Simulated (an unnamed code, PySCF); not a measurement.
Species: C$_{4}$H$_{10}$N (charge 0, doublet). It need not be the lowest isomer of its formula. SMILES: CC(C)[CH]N
Structure (B3LYP-D3(BJ)/def2-TZVP (unnamed code) minimum search):
```xyz
15

C     -0.5525     1.4004    -0.5378
C     -0.4043    -0.1193    -0.3246
C     -1.7130    -0.7250     0.1849
C      0.7279    -0.4554     0.5909
N      2.0283    -0.2023     0.1459
H      0.3839     1.8381    -0.8852
H     -0.8238     1.8904     0.4006
H     -1.3315     1.6197    -1.2728
H     -0.1854    -0.5638    -1.3067
H     -1.6374    -1.8094     0.2768
H     -2.5408    -0.4921    -0.4876
H     -1.9627    -0.3211     1.1699
H      0.5829    -0.3478     1.6605
H      2.2060    -0.4704    -0.8129
H      2.7618    -0.5316     0.7557
```
Charge 0, spin multiplicity 2.


Wanted: enthalpy of formation at 298 K (from the atomisation energy, B3LYP-D3(BJ)/def2-TZVP harmonic zero-point and thermal terms from PySCF, and the atoms' enthalpies of formation in the G2/97 table; no spin-orbit terms, and no core term in the frozen-core levels), in eV. Cores are frozen in the correlated levels unless marked. Open shells are spin-unrestricted. No spin-orbit coupling. Non-relativistic. The coupled-cluster limit lacks core correlation, which all-electron functionals hold. Basis-set limits of correlation are two-point, X^-3; Hartree-Fock from the larger set.

| level | program | enthalpy of formation at 298 K (eV) |
|---|---|---|
| HF/6-31G | unnamed code | 18.40 |
| revPBE-D3(BJ)/def2-TZVPD | unnamed code + dftd3 | 0.91 |
| revPBE/def2-TZVPD | unnamed code | 1.68 |
| r2SCAN/def2-TZVPD | unnamed code | 0.71 |
| wB97X-V/def2-TZVPD | unnamed code | 0.64 |
| SCS-MP2/cc-pVTZ | unnamed code | 1.82 |
| CCSD/cc-pVTZ | unnamed code | 2.96 |
| CCSD/cc-pVQZ | unnamed code | 2.18 |
| CCSD(T)/cc-pVDZ | unnamed code | 5.13 |
| CCSD(T)/CBS(cc-pVTZ,cc-pVQZ) | unnamed code | 0.87 |
